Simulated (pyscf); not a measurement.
**Routes from •O–OH (SMILES [O]O) + CH₃• (SMILES [CH3])**

Candidate steps break at most two bonds and form at most two. Each was searched with GFN2-xTB (tblite) first. PySCF, gas phase, ωB97X-D3(BJ)/def2-SVP geometries. MP2 and CC: frozen core, UHF for open shells. ΔMP2 is the change of the MP2 total energy from the triple- to the quadruple-zeta basis. Energies: CCSD(T)/def2-TZVPP + ΔMP2(QZVPP), eV, from the separated reactants, triplet surface; ΔG‡ with ideal gas, 1 atm, RRHO with modes under 100 cm⁻¹ raised to 100, one conformer, R ln 2 for chiral ones without a mode under 150 cm⁻¹.

```json
[
 {"products": "H₃C–O• + OH•", "type": "substitution at O", "ΔE‡": "0.97", "ΔE": "-1.09", "ΔG‡ 298 K": "1.41", "ΔG‡ 900 K": "2.19", "ν‡ (cm⁻¹)": "1094i"},
 {"products": "H₃C–O–O• + H•", "type": "exchange of partners", "ΔE‡": "2.06", "ΔE": "+0.81", "ΔG‡ 298 K": "2.46", "ΔG‡ 900 K": "3.38", "ν‡ (cm⁻¹)": "1756i"}
]
```

Row 1: On the product side the descent ends in a complex, 0.24 eV under the separated species and 2.35 eV under the saddle at ωB97X-D3(BJ)/def2-TZVP. Row 2: On the reactant side the descent ends in a complex, 0.18 eV under the separated species and 2.19 eV under the saddle at ωB97X-D3(BJ)/def2-TZVP. 

Only the triplet surface is covered: on the singlet surface the two radicals join without a barrier to CH₃OOH, which can split into H₃C–O• + OH•, so row 1's barrier doesn't set the overall rate to these products. Plain bond fissions and some other steps are not listed. Among the missing ones is the hydrogen transfer to CH₄ + triplet O₂, which is known to be much easier than both rows and is the main route on the triplet surface. Each barrier is that of the saddle found; lower ones may exist. The CCSD(T) − MP2 part came from the unnamed code, without density fitting, on the same reference. An open-shell T1 diagnostic exceeds 0.045. A UHF reference is spin-contaminated (<S²> up to 2.16), which harms MP2 most. Left out: orbital degeneracy and the spin-orbit lowering of OH. The orbital near-degeneracy of the XH₃O or XH₃S radical is left out.
